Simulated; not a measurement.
A first try at a comparison of dispersion corrections of C5H9O, SMILES CC(O)[C]1CC1, using the Python package of the program (0.2.0).

Run as a notebook:

**Cell 1**
```python
import warnings

import dft as az
```

**Cell 2**
```python
GEOMETRY = """
C     1.77910   -0.89510    0.08650
C     0.84060    0.30210   -0.02550
O     0.53520    0.76240    1.27020
C    -0.40960   -0.10570   -0.84300
C    -1.58940   -0.60960   -0.01670
C    -1.62880    0.78320   -0.62200
H     1.28640   -1.72200    0.64200
H     2.06550   -1.25670   -0.92450
H     2.70230   -0.60050    0.62940
H     1.37660    1.09100   -0.60480
H     0.58870    1.75360    1.25320
H    -1.47460   -0.62680    1.08730
H    -2.23280   -1.34100   -0.54860
H    -2.29780    0.86150   -1.50420
H    -1.54130    1.60340    0.12050
"""
```

**Cell 3**
```python
warnings.simplefilter("ignore", az.DeckWarning)
```

**Cell 4**
```python
mol = az.Crystal.molecule()
for line in GEOMETRY.strip().splitlines():
    symbol, *xyz = line.split()
    mol = mol.atom(symbol, [float(v) for v in xyz])
```

**Cell 5**
```python
calc = (
    mol.calculation()
    .basis(gaussian="def2-SVP")
    .spin("collinear", total=1)
    .kpoints(2, 2, 2)
)
for name in ["pbe", "b3lyp"]:
    for correction in ("d3bj", "d4"):
        rep = calc.functional(name, dispersion=correction).run().report
        print(f"{name:8s} {correction:5s} total {rep['free_energy_ev']:.5f} eV, of which dispersion {1000 * rep['dispersion']['energy']['ev']:.2f} meV")
```
Output:
```text
Traceback (most recent call last):
  File "<cell 5>", line 9, in <module>
    rep = calc.functional(name, dispersion=correction).run().report
          ~~~~~~~~~~~~~~~~~~~~~~~~~~~~~~~~~~~~~~~~~~~~~~~~^^
  ...
dft.RefusalError: invalid value for `basis.gaussian`: such a run doesn't read kpoints; remove what it names
```

Find the fault and give the corrected session.

The fault: a molecule in a Gaussian basis takes no k-points. The change:

```diff
--- before
+++ after
@@
     .spin("collinear", total=1)
-    .kpoints(2, 2, 2)
 )
```

The cells in order, each with its output:

(earlier cells as before)

In [5]:
```python
calc = (
    mol.calculation()
    .basis(gaussian="def2-SVP")
    .spin("collinear", total=1)
)
for name in ["pbe", "b3lyp"]:
    for correction in ("d3bj", "d4"):
        rep = calc.functional(name, dispersion=correction).run().report
        print(f"{name:8s} {correction:5s} total {rep['free_energy_ev']:.5f} eV, of which dispersion {1000 * rep['dispersion']['energy']['ev']:.2f} meV")
```
```text
pbe      d3bj  total -7361.00522 eV, of which dispersion -312.62 meV
pbe      d4    total -7360.99073 eV, of which dispersion -298.12 meV
b3lyp    d3bj  total -7370.66324 eV, of which dispersion -520.89 meV
b3lyp    d4    total -7370.61537 eV, of which dispersion -473.01 meV
```

Total energies depend on the basis set; only differences at equal settings carry meaning. The geometry is a force-field or estimated start, not a minimum of this method, and the basis set is short of its limit. D4 holds the three-body term, and d3bj doesn't. The species is open-shell (spin multiplicity 2). b3lyp holds the VWN-RPA fit, as in Gaussian; the form of ORCA and Turbomole is b3lyp5. Wall time of the script: 31 s on 1 thread of Arm Neoverse V2, with other jobs on the host, peak memory 0.44 GiB.
